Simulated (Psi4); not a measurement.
# B3LYP/6-31G(d) (spherical functions) run of C2H6O2 (SMILES OCCO), part 2 of 2

Psi4 1.11. Earlier steps stand in the parts before.

### 3 The triplet: the energy at UB3LYP/6-31G(d) (spherical functions)

calc.dat

```
memory 1.6 GB

molecule mol {
  0 3
  O     -1.732000     0.054800    -0.233100
  C     -0.380800     0.456800    -0.281400
  C      0.425300    -0.548600     0.513500
  O      1.797400    -0.224600     0.528400
  H     -2.268700     0.718300    -0.670600
  H     -0.233000     1.454800     0.151200
  H     -0.009800     0.482600    -1.318200
  H      0.244000    -1.555600     0.116200
  H      0.091100    -0.540900     1.552900
  H      2.149700    -0.348800    -0.356200
  symmetry c1
  no_reorient
  no_com
}

set {
  basis                6-31G*
  reference            uks
  puream               true
  e_convergence        1e-09
  d_convergence        1e-08
  scf_type             pk
  dft_radial_points    99
  dft_spherical_points 590
  maxiter              200
}

energy_value, wavefunction = energy('b3lyp', return_wfn=True)
oeprop(wavefunction, 'WIBERG_LOWDIN_INDICES', 'LOWDIN_CHARGES', 'DIPOLE', title='B3LYP')
print_variables()
```

The run is started by

```bash
$ psi4 -n 1 calc.dat calc.out
```

calc.out:

```text
Psi4 1.11 release

   => Loading Basis Set <=

    Name: 6-31G*
    Role: ORBITAL
    Keyword: BASIS

         ---------------------------------------------------------
                                   SCF
                              UKS Reference
                        1 Threads,   1525 MiB Core
         ---------------------------------------------------------

  ==> Geometry <==

    Molecular point group: c1
    Full point group: C1

    Geometry (in Angstrom), charge = 0, multiplicity = 3:

       Center              X                  Y                   Z               Mass
    ------------   -----------------  -----------------  -----------------  -----------------
         O           -1.732000000000     0.054800000000    -0.233100000000    15.994914619570
         C           -0.380800000000     0.456800000000    -0.281400000000    12.000000000000
         C            0.425300000000    -0.548600000000     0.513500000000    12.000000000000
[... 6 lines of this table left out ...]
         H            2.149700000000    -0.348800000000    -0.356200000000     1.007825032230

  Running in c1 symmetry.

  Rotational constants: A =      0.96315  B =      0.13275  C =      0.12350 [cm^-1]
  Rotational constants: A =  28874.40950  B =   3979.68272  C =   3702.33778 [MHz]
  Nuclear repulsion =  130.713669437011305

  Charge       = 0
  Multiplicity = 3
  Electrons    = 34
  Nalpha       = 18
  Nbeta        = 16

  ==> Algorithm <==

  SCF Algorithm Type is PK.
  DIIS enabled.
  MOM disabled.
  Fractional occupation disabled.
  Guess Type is SAD.
  Energy threshold   = 1.00e-09
  Density threshold  = 1.00e-08
  Integral threshold = 1.00e-12

  ==> Primary Basis <==

  Basis Set: 6-31G*
    Blend: 6-31G*
    Number of shells: 36
    Number of basis functions: 68
    Number of Cartesian functions: 72
    Spherical Harmonics?: true
    Max angular momentum: 2

  ==> DFT Potential <==

   => LibXC <=

    Version 7.1.2

   => Composite Functional: B3LYP <=

    B3LYP Hyb-GGA Exchange-Correlation Functional

    Deriv               =              1
    GGA                 =           TRUE
    Meta                =          FALSE

    Exchange Hybrid     =           TRUE
    MP2 Hybrid          =          FALSE

   => Exchange Functionals <=

    0.0800   Slater exchange
    0.7200         Becke 88

   => Exact (HF) Exchange <=

    0.2000               HF

   => Correlation Functionals <=

    0.1900   Vosko, Wilk & Nusair (VWN5_RPA)
    0.8100   Lee, Yang & Parr

   => LibXC Density Thresholds  <==

    XC_HYB_GGA_XC_B3LYP:  1.00E-15

   => Molecular Quadrature <=

    Radial Scheme          =       TREUTLER
    Pruning Scheme         =           NONE
    Nuclear Scheme         =       TREUTLER

    Blocking Scheme        =         OCTREE
    BS radius alpha        =              1
    Pruning alpha          =              1
    Radial Points          =             99
    Spherical Points       =            590
    Total Points           =         548665
    Total Blocks           =           3923
    Max Points             =            256
    Max Functions          =             67
    Weights Tolerance      =       1.00E-15

  ==> Integral Setup <==

  Using in-core PK algorithm.
   Calculation information:
      Number of atoms:                  10
      Number of AO shells:              36
      Number of primitives:             84
      Number of atomic orbitals:        72
      Number of basis functions:        68

      Integral cutoff                 1.00e-12
      Number of threads:                 1

  Performing in-core PK
  Using 5506062 doubles for integral storage.
  We computed 211458 shell quartets total.
  Whereas there are 222111 unique shell quartets.

  ==> DiskJK: Disk-Based J/K Matrices <==

    J tasked:                  Yes
    K tasked:                  Yes
    wK tasked:                  No
    Memory [MiB]:              183
    Schwarz Cutoff:          1E-12

  Cached 100.0% of DFT collocation blocks in 0.939 [GiB].

  Minimum eigenvalue in the overlap matrix is 5.5221067111E-03.
  Reciprocal condition number of the overlap matrix is 1.1147534257E-03.
    Using symmetric orthogonalization.

  ==> Pre-Iterations <==

  SCF Guess: Superposition of Atomic Densities via on-the-fly atomic UHF (no occupation information).

   -------------------------
    Irrep   Nso     Nmo
   -------------------------
     A         68      68
   -------------------------
    Total      68      68
   -------------------------

  ==> Iterations <==

                        Total Energy        Delta E     RMS |[F,P]|

   @UKS iter SAD:  -229.70705058186917   -2.29707e+02   0.00000e+00
   @UKS iter   1:  -229.61857805680847    8.84725e-02   1.17412e-02 DIIS/ADIIS
   @UKS iter   2:  -228.77819337191269    8.40385e-01   2.17157e-02 DIIS/ADIIS
   @UKS iter   3:  -229.65976151610855   -8.81568e-01   1.01803e-02 DIIS/ADIIS
   @UKS iter   4:  -229.74068667474742   -8.09252e-02   8.46680e-03 DIIS/ADIIS
   @UKS iter   5:  -229.89331655419858   -1.52630e-01   4.55320e-03 DIIS/ADIIS
   @UKS iter   6:  -229.92776254429506   -3.44460e-02   3.06137e-03 DIIS/ADIIS
   @UKS iter   7:  -229.94240730583425   -1.46448e-02   2.11569e-03 DIIS/ADIIS
   @UKS iter   8:  -229.95399667850126   -1.15894e-02   9.59904e-04 DIIS/ADIIS
   @UKS iter   9:  -229.95617748395452   -2.18081e-03   4.93299e-04 DIIS/ADIIS
   @UKS iter  10:  -229.95703057200703   -8.53088e-04   1.31800e-04 DIIS/ADIIS
   @UKS iter  11:  -229.95718289929502   -1.52327e-04   5.79372e-05 DIIS
   @UKS iter  12:  -229.95722824793819   -4.53486e-05   4.26067e-05 DIIS
   @UKS iter  13:  -229.95726994543057   -4.16975e-05   2.84053e-05 DIIS
   @UKS iter  14:  -229.95729961595202   -2.96705e-05   3.41154e-05 DIIS
   @UKS iter  15:  -229.95731408848900   -1.44725e-05   1.82091e-05 DIIS
   @UKS iter  16:  -229.95731458216017   -4.93671e-07   8.05806e-06 DIIS
   @UKS iter  17:  -229.95731495389978   -3.71740e-07   9.26001e-07 DIIS
   @UKS iter  18:  -229.95731497685384   -2.29541e-08   6.80710e-07 DIIS
   @UKS iter  19:  -229.95731498054386   -3.69002e-09   2.99555e-07 DIIS
   @UKS iter  20:  -229.95731498068687   -1.43018e-10   2.87705e-07 DIIS
   @UKS iter  21:  -229.95731498095023   -2.63356e-10   3.49050e-08 DIIS
   @UKS iter  22:  -229.95731498094142    8.81073e-12   7.67438e-08 DIIS
   @UKS iter  23:  -229.95731498095947   -1.80478e-11   4.76483e-09 DIIS
  Energy and wave function converged.

  ==> Post-Iterations <==

   Electrons on quadrature grid:
      Nalpha   =   18.0000004308 ; deviation = 4.308e-07
      Nbeta    =   16.0000002116 ; deviation = 2.116e-07
      Ntotal   =   34.0000006424 ; deviation = 6.424e-07

   @Spin Contamination Metric:   3.367967819E-03
   @S^2 Expected:                2.000000000E+00
   @S^2 Observed:                2.003367968E+00
   @S   Expected:                1.000000000E+00
   @S   Observed:                1.000000000E+00

    Orbital Energies [Eh]
    ---------------------

    Alpha Occupied:

       1A    -19.281961     2A    -19.147578     3A    -10.260185
       4A    -10.236595     5A     -1.146021     6A     -1.034439
       7A     -0.779981     8A     -0.652977     9A     -0.599246
      10A     -0.551577    11A     -0.513942    12A     -0.488901
      13A     -0.443593    14A     -0.415165    15A     -0.391635
      16A     -0.342270    17A     -0.286199    18A     -0.020499

    Alpha Virtual:

      19A      0.054721    20A      0.114609    21A      0.119569
      22A      0.138478    23A      0.152573    24A      0.178839
      25A      0.222667    26A      0.234533    27A      0.491783
[... 13 lines of this table left out ...]
      67A      2.817344    68A      2.853238

    Beta Occupied:

       1A    -19.253190     2A    -19.145401     3A    -10.258041
       4A    -10.236571     5A     -1.078871     6A     -1.028661
       7A     -0.762485     8A     -0.643659     9A     -0.571439
      10A     -0.523330    11A     -0.484798    12A     -0.467177
      13A     -0.414538    14A     -0.396114    15A     -0.339439
      16A     -0.279758

    Beta Virtual:

      17A     -0.229555    18A      0.057245    19A      0.079380
      20A      0.122255    21A      0.140267    22A      0.148548
      23A      0.181271    24A      0.185273    25A      0.229971
[... 13 lines of this table left out ...]
      65A      2.538356    66A      2.592762    67A      2.833531
      68A      2.856537

    Final Occupation by Irrep:
              A
    DOCC [    16 ]
    SOCC [     2 ]
    NA   [    18 ]
    NB   [    16 ]

  @UKS Final Energy:  -229.95731498095947

   => Energetics <=

    Nuclear Repulsion Energy =            130.7136694370113048
    One-Electron Energy =                -571.2867522781598382
    Two-Electron Energy =                 235.0886180826200871
    DFT Exchange-Correlation Energy =     -24.4728502224309850
    Empirical Dispersion Energy =           0.0000000000000000
    VV10 Nonlocal Energy =                  0.0000000000000000
    Total Energy =                       -229.9573149809594668

  UHF NO Occupations:
  HONO-2 :   16  A 1.9992095
  HONO-1 :   17  A 1.0000000
  HONO-0 :   18  A 1.0000000
  LUNO+0 :   19  A 0.0007905
  LUNO+1 :   20  A 0.0004633
  LUNO+2 :   21  A 0.0002062
  LUNO+3 :   22  A 0.0001078

Computation Completed

Properties will be evaluated at   0.000000,   0.000000,   0.000000 [a0]

Properties computed using the SCF density matrix

 Multipole Moments:

 ------------------------------------------------------------------------------------
     Multipole            Electronic (a.u.)      Nuclear  (a.u.)        Total (a.u.)
 ------------------------------------------------------------------------------------

 L = 1.  Multiply by 2.5417464519 to convert [e a0] to [Debye]
 Dipole X            :         -0.9355069            1.4428059            0.5072990
 Dipole Y            :          2.9693300           -3.2102667           -0.2409367
 Dipole Z            :         -6.4828275            6.1043823           -0.3784452
 Magnitude           :                                                    0.6772175

 ------------------------------------------------------------------------------------

	total time  =         37 seconds =       0.62 minutes

Properties will be evaluated at   0.000000,   0.000000,   0.000000 [a0]

Properties computed using the B3LYP density matrix

 Multipole Moments:

 ------------------------------------------------------------------------------------
     Multipole            Electronic (a.u.)      Nuclear  (a.u.)        Total (a.u.)
 ------------------------------------------------------------------------------------

 L = 1.  Multiply by 2.5417464519 to convert [e a0] to [Debye]
 Dipole X            :         -0.9355069            1.4428059            0.5072990
 Dipole Y            :          2.9693300           -3.2102667           -0.2409367
 Dipole Z            :         -6.4828275            6.1043823           -0.3784452
 Magnitude           :                                                    0.6772175

 ------------------------------------------------------------------------------------
  Lowdin Charges: (a.u.)
   Center  Symbol    Alpha    Beta     Spin     Total
       1     O     4.52871  3.51469  1.01402 -0.04340
       2     C     3.20965  3.00507  0.20458 -0.21472
       3     C     3.09981  3.05227  0.04754 -0.15209
[... 6 lines of this table left out ...]
      10     H     0.36714  0.34350  0.02364  0.28936

  Total alpha = 18.00000, Total beta = 16.00000, Total charge = -0.00000

  Wiberg Bond Indices using Orthogonal Lowdin Orbitals:

  Total Bond Index:
  Irrep: 1 Size: 10 x 10

                 1                   2                   3                   4                   5

    1     0.00000000000000     1.23162903928213     0.08744642290835     0.05984610863357     0.67233685606129
    2     1.23162903928213     0.00000000000000     1.09348354434406     0.08737210229252     0.19957915126085
    3     0.08744642290835     1.09348354434406     0.00000000000000     1.20784691264727     0.06100859785678
[... 6 lines of this table left out ...]
   10     0.01071226419363     0.01310966467042     0.02915144321952     0.86227349729051     0.02126644115984

                 6                   7                   8                   9                  10

    1     0.06824021497649     0.08186348378589     0.00322983970293     0.00849871407264     0.01071226419363
    2     0.84465201584247     0.82915324185217     0.02497258582183     0.02369088028374     0.01310966467042
    3     0.02514245912182     0.02369254141084     0.91419127801978     0.91159726798616     0.02915144321952
[... 6 lines of this table left out ...]
   10     0.00064351314009     0.00101314979849     0.00315516833309     0.01274241640907     0.00000000000000

  Alpha Contribution:
  Irrep: 1 Size: 10 x 10

                 1                   2                   3                   4                   5

    1     0.00000000000000     0.50951273585446     0.04973856476207     0.01695263411357     0.26931655012613
    2     0.50951273585446     0.00000000000000     0.56061115114646     0.04538926248518     0.18647837698236
    3     0.04973856476207     0.56061115114646     0.00000000000000     0.58485378995446     0.05696330826630
[... 6 lines of this table left out ...]
   10     0.01039833472937     0.01177777570598     0.01688378546574     0.42293942349224     0.02122971462603

                 6                   7                   8                   9                  10

    1     0.02013549442049     0.01889567328494     0.00180679181463     0.00136529829283     0.01039833472937
    2     0.44834624839015     0.45312437871471     0.01281562855239     0.01198109261730     0.01177777570598
    3     0.01379159190195     0.01303042646535     0.45608138462139     0.45672437303119     0.01688378546574
[... 6 lines of this table left out ...]
   10     0.00057974583246     0.00031447882922     0.00177734479719     0.00680297261812     0.00000000000000

  Beta Contribution:
  Irrep: 1 Size: 10 x 10

                 1                   2                   3                   4                   5

    1     0.00000000000000     0.72211630342767     0.03770785814628     0.04289347452000     0.40302030593516
    2     0.72211630342767     0.00000000000000     0.53287239319759     0.04198283980735     0.01310077427850
    3     0.03770785814628     0.53287239319759     0.00000000000000     0.62299312269280     0.00404528959048
[... 6 lines of this table left out ...]
   10     0.00031392946425     0.00133188896444     0.01226765775378     0.43933407379827     0.00003672653381

                 6                   7                   8                   9                  10

    1     0.04810472055600     0.06296781050094     0.00142304788830     0.00713341577981     0.00031392946425
    2     0.39630576745232     0.37602886313746     0.01215695726944     0.01170978766644     0.00133188896444
    3     0.01135086721987     0.01066211494548     0.45810989339839     0.45487289495496     0.01226765775378
[... 6 lines of this table left out ...]
   10     0.00006376730763     0.00069867096927     0.00137782353590     0.00593944379095     0.00000000000000

  Atomic Valences:

 #  #
 Irrep: 1
      1:    2.223802943616921
      2:    4.347642225650202
      3:    4.353560467514561
      4:    2.328535698574916
      5:    1.024359828800254
      6:    0.999607952140844
      7:    0.988784670877617
      8:    1.007137946128826
      9:    1.003863161897182
     10:    0.954067558214668

  Variable Map:
  ----------------------------------------------------------------------------
  "CURRENT ENERGY"              =>    -229.957314980959
  "CURRENT REFERENCE ENERGY"    =>    -229.957314980959
  "DD SOLVATION ENERGY"         =>       0.000000000000
  "DFT FUNCTIONAL TOTAL ENERGY" =>    -229.957314980959
  "DFT TOTAL ENERGY"            =>    -229.957314980959
  "DFT VV10 ENERGY"             =>       0.000000000000
  "DFT XC ENERGY"               =>     -24.472850222431
  "GRID ELECTRONS ALPHA"        =>      18.000000430766
  "GRID ELECTRONS BETA"         =>      16.000000211641
  "GRID ELECTRONS TOTAL"        =>      34.000000642408
  "NUCLEAR REPULSION ENERGY"    =>     130.713669437011
  "ONE-ELECTRON ENERGY"         =>    -571.286752278160
  "PCM POLARIZATION ENERGY"     =>       0.000000000000
  "PE ENERGY"                   =>       0.000000000000
  "SCF ITERATION ENERGY"        =>    -229.957314980959
  "SCF ITERATIONS"              =>      23.000000000000
  "SCF TOTAL ENERGY"            =>    -229.957314980959
  "TWO-ELECTRON ENERGY"         =>     235.088618082620
  "XC GRID RADIAL POINTS"       =>      99.000000000000
  "XC GRID SPHERICAL POINTS"    =>     590.000000000000
  "XC GRID TOTAL POINTS"        =>  548665.000000000000

  Array Variable Map:
  ----------------------------------------------------------------------------
  "B3LYP DIPOLE"                =>       0.507298997961 ... -0.378445212023 1 by 3
  "CURRENT DIPOLE"              =>       0.507298997961 ... -0.378445212023 1 by 3
  "SCF DIPOLE"                  =>       0.507298997961 ... -0.378445212023 1 by 3
  "SCF TOTAL ENERGIES"          =>    -229.707050581869 ... -229.957314980959 1 by 24

    Psi4 run time: 0:00:37.10
```

It took 38 s on 1 thread of Intel Xeon Platinum 8488C (Sapphire Rapids), shared host; peak memory 1.3 GiB.

### 4 Results

What follows sums up all 2 parts.

At B3LYP/6-31G* (spherical functions):

| quantity | value |
| --- | --- |
| singlet: total energy | -230.23127 Eh |
| singlet: dipole moment | 2.27 D |
| singlet: HOMO energy | -7.27 eV |
| singlet: LUMO energy | 1.78 eV |
| singlet: HOMO–LUMO gap | 9.06 eV |
| singlet: largest force on an atom | 0.560 eV/Å |
| triplet: total energy | -229.95731 Eh |
| triplet: dipole moment | 1.72 D |
| triplet: HOMO energy (highest over α and β) | -0.56 eV |
| triplet: ⟨S²⟩ | 2.003 |
| vertical energy of the triplet above the singlet | 7.455 eV |

**Reading.** At this shape the triplet lies 7.45 eV (172 kcal/mol) above the singlet. The largest force (singlet) is 0.56 eV/Å: the shape isn't a stationary point for this species at this level.
